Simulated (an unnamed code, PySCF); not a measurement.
Molecule: BF (charge 0, singlet). 
Geometry from a B3LYP-D3(BJ)/def2-TZVP (unnamed code) optimisation:
```
B
F 1 1.2649
```
Charge 0, spin multiplicity 1.

Dipole moments at this geometry, in debye (magnitudes).

| level | program | dipole (D) |
|---|---|---|
| BP86/def2-TZVPD | PySCF | 1.07 |
| TPSS/def2-TZVPD | PySCF | 1.08 |
| r2SCAN/def2-TZVPD | unnamed code | 1.08 |
| B97M-V/def2-TZVPD | unnamed code | 1.01 |
| r2SCANh/def2-TZVPD | unnamed code | 1.04 |
| r2SCAN0/def2-TZVPD | unnamed code | 0.99 |
| PW6B95/def2-TZVPD | PySCF | 0.91 |
| wB97X-V/def2-TZVPD | unnamed code | 1.01 |
| CCSD(T)/aug-cc-pVDZ | unnamed code | 0.88 |
